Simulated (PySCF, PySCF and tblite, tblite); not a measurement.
# C5H12N+: conformers and averaged spectra

Aim: find the conformers of C5H12N+ (`C=C[N+](C)(C)C`), weigh them, and average their properties.

Programs: PySCF 2.14.0 with density-fitted response routines of our own, and tblite 0.8.0. All values are computed, except where a source is named. Atoms count from 0 throughout.

## Step 1: The starting structure

18 atoms, charge 1, multiplicity 1; geometry from: MMFF94s geometry.

Bonds of the start (Å): C0–C1 1.34, C0–H6 1.07, C0–H7 1.08, C1–H8 1.08, C1–N2 1.47, C3–H10 1.10, C3–H11 1.10, C3–H9 1.09, C4–H12 1.10, C4–H13 1.10, C4–H14 1.09, C5–H15 1.09, C5–H16 1.09, C5–H17 1.10, N2–C3 1.51, N2–C4 1.52, N2–C5 1.54.

## Step 2: GFN2-xTB relaxation, conformer 1

Job settings and geometry (Å):

```
{"job": {"xc": "GFN2-xTB", "basis": "xTB", "kind": "relax"}, "charge": 1, "multiplicity": 1}
C      0.690200    -0.216300    -2.077700
C     -0.296500     0.164500    -1.248000
N     -0.124100     0.044300     0.204500
C      0.070500    -1.401900     0.592900
C      1.026900     0.912500     0.684600
C     -1.426200     0.556200     0.853900
H      1.638000    -0.614100    -1.766500
H      0.541600    -0.113500    -3.146800
H     -1.211300     0.551500    -1.666900
H      1.023000    -1.766200     0.210000
H      0.085800    -1.463300     1.693100
H     -0.764000    -2.007200     0.210700
H      0.859600     1.943700     0.347600
H      1.970500     0.515000     0.277200
H      1.048800     0.886700     1.773000
H     -1.574400     1.604700     0.583900
H     -2.256900    -0.059800     0.520600
H     -1.310200     0.469700     1.942300
```

On the command line:

```
$ OMP_NUM_THREADS=1 python ens_run.py task.json out
```

The driver reads the study from task.json and runs its stages one after another.

Standard output:

```text
step      E/eV     max force
  0    -524.98007    2.258
  1    -525.07198    1.860
  2    -525.12357    0.445
  3    -525.14550    0.282
  4    -525.15594    0.199
  5    -525.15949    0.162
  6    -525.16576    0.185
  7    -525.16836    0.119
  8    -525.16926    0.062
  9    -525.16951    0.045
 10    -525.16971    0.047
 11    -525.16985    0.026
 12    -525.16985    0.026
 13    -525.16990    0.031
 14    -525.16996    0.017
 15    -525.17002    0.024
 16    -525.17017    0.031
 17    -525.17032    0.032
 18    -525.17052    0.032
 19    -525.17070    0.030
 20    -525.17083    0.029
 21    -525.17089    0.018
 22    -525.17093    0.018
 23    -525.17095    0.016
 24    -525.17099    0.018
 25    -525.17102    0.014
 26    -525.17104    0.008
 27    -525.17105    0.008
 28    -525.17106    0.009
 29    -525.17107    0.008
 30    -525.17108    0.007
 31    -525.17108    0.006
 32    -525.17109    0.005
 33    -525.17109    0.005
 34    -525.17110    0.005
 35    -525.17110    0.005
 36    -525.17110    0.005
 37    -525.17111    0.007
 38    -525.17112    0.007
 39    -525.17113    0.008
 40    -525.17113    0.007
 41    -525.17114    0.009
 42    -525.17115    0.008
 43    -525.17116    0.003
```

The energy fell by 0.191 eV, and the atoms moved 0.04 Å (root mean square).

## Step 3: Shieldings, conformer 1: KT2/pcSseg-1

Job settings and geometry (Å):

```
{"job": {"xc": "KT2", "basis": "pcSseg-1", "kind": "nmr", "pop": true}, "charge": 1, "multiplicity": 1}
C      0.690524    -0.212559    -2.092170
C     -0.254393     0.147324    -1.250741
N     -0.142923     0.051635     0.215819
C      0.066956    -1.356483     0.610623
C      0.987024     0.878898     0.686640
C     -1.389378     0.543405     0.833456
H      1.645963    -0.615347    -1.801006
H      0.530084    -0.111047    -3.150948
H     -1.196918     0.546916    -1.589626
H      0.998333    -1.733884     0.195075
H      0.108526    -1.437336     1.695545
H     -0.752306    -1.971032     0.240565
H      0.846267     1.911834     0.371901
H      1.924208     0.515037     0.272040
H      1.047239     0.844353     1.773171
H     -1.561540     1.582856     0.557784
H     -2.235886    -0.056384     0.502089
H     -1.320539     0.478131     1.918125
```

Standard output:

```text
coarse grid: 13936 points
cycle   1  E = -256.4577531160  dE =  6.860e-01  |g| = 5.406e-01  |ddm| = 3.490e+00
cycle   2  E = -256.3019378785  dE =  1.558e-01  |g| = 9.918e-01  |ddm| = 1.174e+00
cycle   3  E = -256.5186762183  dE = -2.167e-01  |g| = 1.703e-01  |ddm| = 7.851e-01
cycle   4  E = -256.5255119455  dE = -6.836e-03  |g| = 6.399e-02  |ddm| = 1.790e-01
cycle   5  E = -256.5265456942  dE = -1.034e-03  |g| = 1.923e-02  |ddm| = 6.072e-02
cycle   6  E = -256.5266310707  dE = -8.538e-05  |g| = 4.357e-03  |ddm| = 1.633e-02
cycle   7  E = -256.5266358331  dE = -4.762e-06  |g| = 4.585e-04  |ddm| = 4.330e-03
final grid: 131496 points
cycle   8  E = -256.5184240774  dE = -2.126e-04  |g| = 1.211e-02  |ddm| = 4.885e-02
cycle   9  E = -256.5183592386  dE =  6.484e-05  |g| = 2.020e-02  |ddm| = 2.336e-02
cycle  10  E = -256.5184538717  dE = -9.463e-05  |g| = 4.180e-03  |ddm| = 1.724e-02
cycle  11  E = -256.5184582426  dE = -4.371e-06  |g| = 8.057e-04  |ddm| = 3.537e-03
cycle  12  E = -256.5184583723  dE = -1.297e-07  |g| = 3.769e-04  |ddm| = 7.761e-04
cycle  13  E = -256.5184584081  dE = -3.576e-08  |g| = 3.562e-05  |ddm| = 2.937e-04
cycle  14  E = -256.5184584084  dE = -2.747e-10  |g| = 8.455e-06  |ddm| = 4.059e-05
converged SCF energy = -256.5184584084

GIAO shielding tensors (ppm)
atom      isotropic    diamagn.    paramagn.     s11        s22        s33       span
  0 C       65.208     255.602    -190.395    -44.219     66.155    173.687    217.907
  1 C       43.055     259.380    -216.325    -47.495     78.842     97.816    145.311
  2 N      185.111     323.316    -138.205    166.329    188.707    200.296     33.967
  3 C      127.476     251.981    -124.505     95.317    106.306    180.805     85.488
  4 C      127.484     251.979    -124.494     95.326    106.320    180.806     85.480
  5 C      129.053     251.177    -122.124     95.752    107.894    183.514     87.762
  6 H       25.544      31.953      -6.409     21.624     24.654     30.353      8.729
  7 H       25.212      27.751      -2.539     23.267     24.327     28.042      4.775
  8 H       25.054      32.681      -7.627     22.060     24.308     28.795      6.734
  9 H       28.155      32.142      -3.987     24.438     26.547     33.480      9.042
 10 H       28.411      31.044      -2.633     25.037     25.915     34.280      9.243
 11 H       28.264      30.959      -2.694     24.944     25.546     34.302      9.358
 12 H       28.264      30.957      -2.693     24.945     25.545     34.303      9.358
 13 H       28.153      32.142      -3.988     24.437     26.546     33.477      9.040
 14 H       28.410      31.042      -2.631     25.035     25.915     34.280      9.245
 15 H       28.159      30.561      -2.402     24.959     25.337     34.180      9.221
 16 H       28.158      30.561      -2.403     24.959     25.337     34.178      9.219
 17 H       28.467      30.501      -2.034     25.080     26.269     34.051      8.971
```

It took 30 s on 1 thread of INTEL XEON PLATINUM 8581C at 2.10GHz, shared host; peak memory 0.76 GiB.

Key values: HOMO -11.85 eV, LUMO -6.07 eV.

Orbitals, density, ELF and potential are computed afterwards from the orbital file.

Frontier orbitals at KT2/pcSseg-1, with the share of their density that lies nearest to each atom:

```tsv
orbital	energy (eV)	lies on
HOMO	-11.85	C0, C1 about 38 % each
LUMO	-6.07	C0, C1 about 31 % each; H6, H7, H8 about 8 % each
```

ELF in a plane through or near 8 of the atoms.

Ten even steps from ' ' (0.00) to '@' (1.00):
```
                                                        
                                                        
                                                        
                                                        
                                                        
                                                        
            ++@@%%::                                    
          ::@@@@@@%%                                    
          ..%%@@@@@@::  ..==**++..    ::==::            
            ==%%@@##==..==++--++==..**@@@@@@..          
        --**##****::%%==##**::++%%++@@@@@@@@==          
      ::@@@@@@@@::++##====%%##%%++::##@@@@@@--          
      --@@@@@@@@**--==++##--  --==..--====::            
        ##@@@@%%..  ##@@@@**  ..****==..                
          --++::  ..%%@@@@##..  ----..                  
                    ##@@@@**                            
                    ::****                              
                                                        
                                                        
                                                        
```
The map spans 11.3 Å across and 9.0 Å up, centred on the molecule. Atoms in the plane (x, y in Å): C0 (-2.2, -0.3), C1 (-1.0, -0.8), N2 (0.3, 0.0), C5 (1.4, -0.9), H6 (-2.4, 0.7), H7 (-3.0, -1.0), H8 (-0.8, -1.9), H17 (2.3, -0.4).

On the surface of density 0.002 e/bohr³ the electrostatic potential runs from 3.84 V near C0 to 5.55 V near H10.

## Step 4: Single-point energy, conformer 1: PBE0/def2-SVP

Changed since step 3:

```diff
@@ -1,2 +1,2 @@
-{"job": {"xc": "KT2", "basis": "pcSseg-1", "kind": "nmr", "pop": true}, "charge": 1, "multiplicity": 1}
+{"job": {"xc": "PBE0", "basis": "def2-SVP", "kind": "sp"}, "charge": 1, "multiplicity": 1}
 C      0.690524    -0.212559    -2.092170
```

Standard output:

```text
coarse grid: 13936 points
cycle   1  E = -251.6376690204  dE =  8.255e-01  |g| = 5.088e-01  |ddm| = 3.971e+00
cycle   2  E = -251.5581902532  dE =  7.948e-02  |g| = 8.034e-01  |ddm| = 1.095e+00
cycle   3  E = -251.6965091209  dE = -1.383e-01  |g| = 6.151e-02  |ddm| = 6.287e-01
cycle   4  E = -251.6969907891  dE = -4.817e-04  |g| = 4.516e-02  |ddm| = 9.117e-02
cycle   5  E = -251.6974949415  dE = -5.042e-04  |g| = 7.686e-03  |ddm| = 4.150e-02
cycle   6  E = -251.6975084823  dE = -1.354e-05  |g| = 1.848e-03  |ddm| = 7.923e-03
cycle   7  E = -251.6975093572  dE = -8.749e-07  |g| = 1.631e-04  |ddm| = 1.898e-03
final grid: 131496 points
cycle   8  E = -251.7321622584  dE = -4.783e-05  |g| = 8.617e-03  |ddm| = 3.488e-02
cycle   9  E = -251.7321628183  dE = -5.599e-07  |g| = 8.571e-03  |ddm| = 1.642e-02
cycle  10  E = -251.7321821569  dE = -1.934e-05  |g| = 6.487e-04  |ddm| = 8.254e-03
cycle  11  E = -251.7321822404  dE = -8.357e-08  |g| = 3.238e-04  |ddm| = 8.639e-04
cycle  12  E = -251.7321822659  dE = -2.545e-08  |g| = 5.474e-05  |ddm| = 2.919e-04
cycle  13  E = -251.7321822666  dE = -6.627e-10  |g| = 1.705e-05  |ddm| = 6.360e-05
converged SCF energy = -251.7321822666
```

It took 6.2 s on 1 thread of INTEL XEON PLATINUM 8581C at 2.10GHz, shared host; peak memory 0.68 GiB.

Key values: HOMO -13.01 eV, LUMO -4.93 eV.

## Step 5: Couplings, conformer 1: B3LYP/6-31G*+pcJ-1

Changed since step 4:

```diff
@@ -1,2 +1,2 @@
-{"job": {"xc": "PBE0", "basis": "def2-SVP", "kind": "sp"}, "charge": 1, "multiplicity": 1}
+{"job": {"xc": "B3LYP", "basis": {"default": "6-31G*", "H": "pcJ-1"}, "nuclei": ["H", "F", "P", "Si", "B"], "kind": "j"}, "charge": 1, "multiplicity": 1}
 C      0.690524    -0.212559    -2.092170
```

Standard output:

```text
coarse grid: 13936 points
cycle   1  E = -252.2295710204  dE =  8.006e-01  |g| = 5.185e-01  |ddm| = 3.265e+00
cycle   2  E = -252.1423002516  dE =  8.727e-02  |g| = 8.239e-01  |ddm| = 1.021e+00
cycle   3  E = -252.2895395956  dE = -1.472e-01  |g| = 9.194e-02  |ddm| = 6.142e-01
cycle   4  E = -252.2911971304  dE = -1.658e-03  |g| = 4.741e-02  |ddm| = 1.110e-01
cycle   5  E = -252.2917538446  dE = -5.567e-04  |g| = 1.204e-02  |ddm| = 4.365e-02
cycle   6  E = -252.2917861839  dE = -3.234e-05  |g| = 2.854e-03  |ddm| = 1.037e-02
cycle   7  E = -252.2917882188  dE = -2.035e-06  |g| = 2.419e-04  |ddm| = 2.628e-03
final grid: 131496 points
cycle   8  E = -252.2454298473  dE = -5.499e-05  |g| = 8.290e-03  |ddm| = 2.658e-02
cycle   9  E = -252.2454271024  dE =  2.745e-06  |g| = 8.919e-03  |ddm| = 1.372e-02
cycle  10  E = -252.2454479989  dE = -2.090e-05  |g| = 6.720e-04  |ddm| = 7.417e-03
cycle  11  E = -252.2454480747  dE = -7.573e-08  |g| = 4.194e-04  |ddm| = 8.944e-04
cycle  12  E = -252.2454481182  dE = -4.358e-08  |g| = 7.575e-05  |ddm| = 3.468e-04
cycle  13  E = -252.2454481195  dE = -1.285e-09  |g| = 1.992e-05  |ddm| = 7.355e-05
cycle  14  E = -252.2454481196  dE = -1.015e-10  |g| = 1.119e-06  |ddm| = 1.928e-05
converged SCF energy = -252.2454481196

Indirect spin-spin couplings (Hz)
  i      j    bonds     total        FC       PSO       DSO        SD
  6 H    7 H    2     -8.362    -7.626     2.677    -3.413         -
  6 H    8 H    3     15.051    16.584     1.692    -3.225         -
  6 H    9 H    5      0.593    -0.108    -1.700     2.400         -
  6 H   10 H    5     -0.834    -0.543     0.659    -0.950         -
  6 H   11 H    5     -0.195    -0.034     0.300    -0.461         -
  6 H   12 H    5     -0.195    -0.034     0.299    -0.459         -
  6 H   13 H    5      0.592    -0.109    -1.701     2.402         -
  6 H   14 H    5     -0.834    -0.543     0.659    -0.951         -
  6 H   15 H    5     -0.378     0.039     0.864    -1.281         -
  6 H   16 H    5     -0.377     0.039     0.864    -1.281         -
  6 H   17 H    5     -0.417    -0.024     0.930    -1.324         -
  7 H    8 H    3      9.932    10.335     0.121    -0.524         -
  7 H    9 H    5     -0.340     0.004     0.602    -0.946         -
  7 H   10 H    5     -1.067    -0.538     1.097    -1.626         -
  7 H   11 H    5     -0.287     0.031     0.565    -0.882         -
  7 H   12 H    5     -0.288     0.030     0.565    -0.883         -
  7 H   13 H    5     -0.340     0.004     0.603    -0.947         -
  7 H   14 H    5     -1.069    -0.539     1.097    -1.627         -
  7 H   15 H    5     -0.301    -0.009     0.601    -0.893         -
  7 H   16 H    5     -0.301    -0.009     0.601    -0.892         -
  7 H   17 H    5      0.163     0.620     1.023    -1.480         -
  8 H    9 H    4     -0.832    -0.220     1.212    -1.825         -
  8 H   10 H    4      0.497     1.066     1.380    -1.949         -
  8 H   11 H    4     -0.232    -0.142     0.244    -0.334         -
  8 H   12 H    4     -0.231    -0.142     0.244    -0.333         -
  8 H   13 H    4     -0.833    -0.221     1.213    -1.825         -
  8 H   14 H    4      0.499     1.067     1.379    -1.948         -
  8 H   15 H    4      0.309    -0.180    -0.919     1.408         -
  8 H   16 H    4      0.308    -0.180    -0.919     1.407         -
  8 H   17 H    4      0.195     0.693     1.256    -1.755         -
  9 H   10 H    2    -14.616   -14.099     1.820    -2.337         -
  9 H   11 H    2    -15.627   -15.126     1.792    -2.293         -
  9 H   12 H    4     -0.328     0.188     1.200    -1.716         -
  9 H   13 H    4      0.335    -0.180    -1.167     1.682         -
  9 H   14 H    4     -0.329    -0.156     0.389    -0.561         -
  9 H   15 H    4      4.487     5.097     1.524    -2.133         -
  9 H   16 H    4     -0.291     0.244     1.207    -1.742         -
  9 H   17 H    4     -0.321     0.198     1.185    -1.704         -
 10 H   11 H    2    -14.835   -14.298     1.855    -2.392         -
 10 H   12 H    4     -0.403     0.128     1.230    -1.761         -
 10 H   13 H    4     -0.328    -0.156     0.387    -0.559         -
 10 H   14 H    4      0.276    -0.169    -1.044     1.490         -
 10 H   15 H    4     -0.228     0.301     1.218    -1.747         -
 10 H   16 H    4     -0.264    -0.103     0.352    -0.513         -
 10 H   17 H    4      0.331    -0.169    -1.159     1.660         -
 11 H   12 H    4      4.281     4.878     1.533    -2.129         -
 11 H   13 H    4     -0.326     0.190     1.200    -1.716         -
 11 H   14 H    4     -0.405     0.126     1.230    -1.761         -
 11 H   15 H    4     -0.342     0.178     1.222    -1.742         -
 11 H   16 H    4      0.315    -0.162    -1.104     1.581         -
 11 H   17 H    4     -0.307    -0.113     0.445    -0.640         -
 12 H   13 H    2    -15.630   -15.130     1.792    -2.293         -
 12 H   14 H    2    -14.823   -14.285     1.855    -2.394         -
 12 H   15 H    4      0.317    -0.159    -1.102     1.578         -
 12 H   16 H    4     -0.345     0.175     1.222    -1.742         -
 12 H   17 H    4     -0.308    -0.113     0.446    -0.641         -
 13 H   14 H    2    -14.621   -14.105     1.819    -2.336         -
 13 H   15 H    4     -0.292     0.243     1.208    -1.742         -
 13 H   16 H    4      4.482     5.092     1.523    -2.133         -
 13 H   17 H    4     -0.323     0.195     1.185    -1.703         -
 14 H   15 H    4     -0.264    -0.103     0.352    -0.512         -
 14 H   16 H    4     -0.230     0.299     1.218    -1.747         -
 14 H   17 H    4      0.328    -0.173    -1.159     1.659         -
 15 H   16 H    2    -14.843   -14.320     1.893    -2.416         -
 15 H   17 H    2    -15.329   -14.806     1.858    -2.381         -
 16 H   17 H    2    -15.335   -14.812     1.858    -2.381         -
```

Run time: 25 s. Hardware: 1 thread of INTEL XEON PLATINUM 8581C at 2.10GHz, shared host; peak memory 0.89 GiB.

This run: HOMO -12.60 eV, LUMO -4.97 eV.

## Step 6: Averages: properties at KT2/pcSseg-1

Job settings and geometry (Å):

```
{"job": {"study": "conf", "smiles": "C=C[N+](C)(C)C", "search": {"seed": 3224, "n_embed": 60, "ff_keep": 14, "window": 3.0, "nmax": 10, "temps": [180, 230, 298.15, 330, 400], "t_ref": 298.15, "order": 0.001}, "level": {"nmr": {"xc": "KT2", "basis": "pcSseg-1"}, "sp": {"xc": "PBE0", "basis": "def2-SVP"}, "j": {"xc": "B3LYP", "basis": {"default": "6-31G*", "H": "pcJ-1"}, "nuclei": ["H", "F", "P", "Si", "B"]}}, "kind": "conf"}, "charge": 1, "multiplicity": 1}
C      0.690524    -0.212559    -2.092170
C     -0.254393     0.147324    -1.250741
N     -0.142923     0.051635     0.215819
C      0.066956    -1.356483     0.610623
C      0.987024     0.878898     0.686640
C     -1.389378     0.543405     0.833456
H      1.645963    -0.615347    -1.801006
H      0.530084    -0.111047    -3.150948
H     -1.196918     0.546916    -1.589626
H      0.998333    -1.733884     0.195075
H      0.108526    -1.437336     1.695545
H     -0.752306    -1.971032     0.240565
H      0.846267     1.911834     0.371901
H      1.924208     0.515037     0.272040
H      1.047239     0.844353     1.773171
H     -1.561540     1.582856     0.557784
H     -2.235886    -0.056384     0.502089
H     -1.320539     0.478131     1.918125
```

Standard output:

```text
conformer  sym    E(xTB)   E(DFT)   G(298.15 K)  weight  dipole/D
    1     Cs      0.000    0.000    0.000   1.0000    0.903

mean shielding (ppm) by class
class atoms           180 K      230 K   298.15 K      330 K      400 K
  0 C  0             65.207     65.207     65.207     65.207     65.207
  1 C  1             43.054     43.054     43.054     43.054     43.054
  2 N  2            185.111    185.111    185.111    185.111    185.111
  3 C  3,4,5        128.004    128.004    128.004    128.004    128.004
  4 H  6             25.544     25.544     25.544     25.544     25.544
  5 H  7             25.212     25.212     25.212     25.212     25.212
  6 H  8             25.054     25.054     25.054     25.054     25.054
  7 H  9,10,11       28.271     28.271     28.271     28.271     28.271
```

The search (ETKDG and KDG, MMFF94s, GFN2-xTB) embedded 60 structures, kept 1 distinct ones after the force field and 1 after xTB; 1 was carried on (window 3.0 kcal/mol at the search's own energies). Energies: PBE0/def2-SVP with D3(BJ).

Conformer by conformer (298 K):

```tsv
no.	group	mirror pair	ΔE xTB	ΔE DFT	ΔG	weight (%)	C0–C1–N2–C3 (°)	A, B, C (GHz)
1	Cs	no	0.00	0.00	0.00	100.0	-60	4.79, 2.85, 2.82
```

Energies in kcal/mol. ΔG holds xTB vibrations and rotation, symmetry numbers and mirror pairs.

Shifts against references run at the same level (¹³C TMS 185.6, ¹H TMS 31.62, ¹⁵N NH3 266.5 ppm of shielding), by class of atoms, at 298 K:

```tsv
atoms	environment	average
C1	alkene CH	142.5
C0	terminal =CH2 carbon	120.4
C3, C4, C5	methyl carbon bonded to N	57.6
H8	hydrogen on an alkene CH	6.57
H7	hydrogen on a terminal =CH2 carbon	6.41
H6	hydrogen on a terminal =CH2 carbon	6.08
H9, H10, H11 and 6 more	hydrogen on a methyl carbon bonded to N	3.35
N2	ammonium nitrogen	81.4
```

Couplings (Hz, B3LYP/6-31G*+pcJ-1; one pair named for each class), from conformers that hold 100 % of the weight:

```tsv
pair	bonds	average
H9–H10	2	-15.1
H6–H7	2	-8.4
H6–H8	3	15.1
H7–H8	3	9.9
```

Effective distances for nuclear Overhauser effects, ⟨r⁻⁶⟩^(−1/6) over all pairs of two classes (Å): H6···H7 1.82; H7···H8 2.42; H8···H9 2.94; H6···H9 2.97; H6···H8 3.08.

(Part 1 of 2 ends here.)

Hardware for the timed runs behind this: one thread of Intel Xeon Platinum 8581C. The machines were shared with other jobs.
